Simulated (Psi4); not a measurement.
# A Psi4 job on singlet C2H5B+

Aim: energy and forces of C2H5B+.

The calculation is run with Psi4 1.11.

### Step 1. The structure to begin with

C2H5B+ has 8 atoms, charge +1, and is taken as a singlet. As SMILES of the parent species, `[H]B([H])C=C`. Geometry: relaxed at GFN2-xTB (4 decimals). This is one conformer, not always the lowest. That shape belongs to the parent species and isn't relaxed for this state.

Bond lengths: B1–C4 1.543 Å, C4–C5 1.335 Å, B1–H2 1.169 Å, B1–H3 1.169 Å, C4–H6 1.086 Å, C5–H7 1.079 Å, C5–H8 1.081 Å. Angles: B1–C4–C5 123.6°, B1–C4–H6 119.7°, C5–C4–H6 116.7°, H2–B1–C4 120.3°, H3–B1–C4 119.7°, C4–C5–H7 121.2°, C4–C5–H8 123.0°, H2–B1–H3 119.9°, H7–C5–H8 115.7°.

### Step 2. The run

The input, c2h5b.sdf:

```

     RDKit          3D

  8  7  0  0  0  0  0  0  0  0999 V2000
    0.6801    1.0435   -0.4049 B   0  0  0  0  0  0  0  0  0  0  0  0
    1.3520    1.3642   -1.3059 H   0  0  0  0  0  0  0  0  0  0  0  0
    0.4858    1.7907    0.4732 H   0  0  0  0  0  0  0  0  0  0  0  0
    0.0514   -0.3653   -0.3638 C   0  0  0  0  0  0  0  0  0  0  0  0
   -0.7140   -0.8040    0.6377 C   0  0  0  0  0  0  0  0  0  0  0  0
    0.2291   -1.0576   -1.1812 H   0  0  0  0  0  0  0  0  0  0  0  0
   -0.9376   -0.1775    1.4869 H   0  0  0  0  0  0  0  0  0  0  0  0
   -1.1468   -1.7940    0.6581 H   0  0  0  0  0  0  0  0  0  0  0  0
  2  1  1  0
  3  1  1  0
  4  1  1  0
  5  4  2  0
  6  4  1  0
  7  5  1  0
  8  5  1  0
M  END
$$$$
```

The input, run.py:

```python
import psi4
from rdkit import Chem

psi4.set_memory(1600000000)
psi4.set_num_threads(1)
psi4.set_output_file('c2h5b.out', False)

rd = Chem.SDMolSupplier('c2h5b.sdf', removeHs=False, sanitize=False)[0]
xyz = rd.GetConformer().GetPositions()
atoms = '\n'.join(f'{a.GetSymbol()} {x:.4f} {y:.4f} {z:.4f}' for a, (x, y, z) in zip(rd.GetAtoms(), xyz))
geom = psi4.geometry('1 1\n' + atoms + '\nsymmetry c1')

psi4.set_options({
    'basis': '6-311G*',
    'reference': 'uhf',
    'scf_type': 'df',
    'freeze_core': True,
    'mp_type': 'df',
})

e, wfn = psi4.gradient('mp2.5', molecule=geom, return_wfn=True)
print('gradient / Eh bohr^-1')
print(e.np.round(6))
print(f'energy = {wfn.energy():.10f} Eh')
for k, v in sorted(psi4.core.scalar_variables().items()):
    print(f'{k:45s} {v:18.10f}')
```

Started as:

```sh
$ python run.py
```

c2h5b.out:

```text
-----------------------------------------------------------------------
                               Psi4 1.11 release

    h
    h
    h

    -----------------------------------------------------------------------

    Memory:     1.5 GiB
    Threads:    1
                ecpint, einsums, f̶o̶r̶t̶e̶, gauxc, gcp, g̶d̶m̶a̶, geometric, g̶p̶u̶_̶d̶f̶c̶c̶,
                i̶n̶t̶e̶g̶r̶a̶t̶o̶r̶x̶x̶, i̶p̶i̶, libefp, m̶d̶i̶, m̶p̶2̶d̶, m̶r̶c̶c̶, ooo,
                o̶p̶e̶n̶f̶e̶r̶m̶i̶o̶n̶p̶s̶i̶4̶, pcmsolver, p̶s̶i̶4̶f̶o̶c̶k̶c̶i̶, p̶s̶i̶x̶a̶s̶,
                p̶y̶e̶i̶n̶s̶u̶m̶s̶, r̶e̶s̶p̶, s̶i̶m̶i̶n̶t̶, s̶n̶s̶m̶p̶2̶,
                v̶2̶r̶d̶m̶_̶c̶a̶s̶s̶c̶f̶
```

The script printed:

```text
Traceback (most recent call last):
  File "run.py", line 11, in <module>
    geom = psi4.geometry('1 1\n' + atoms + '\nsymmetry c1')
qcelemental.exceptions.ValidationError: Inconsistent or unspecified chg/mult: sys chg: None, frag chg: [1.0], sys mult: None, frag mult: [1]
```

It took 0.84 s on 1 thread of Intel Xeon 6975P-C (Granite Rapids), shared host; peak memory 0.16 GiB.

### Step 3. Diagnosis

The input was rejected.

The log says `qcelemental.exceptions.ValidationError: Inconsistent or unspecified chg/mult: sys chg: None, frag chg: [1.0], sys mult: None, frag mult: [1]`. What is wrong: charge and multiplicity as typed don't fit the electron count or the species meant. 
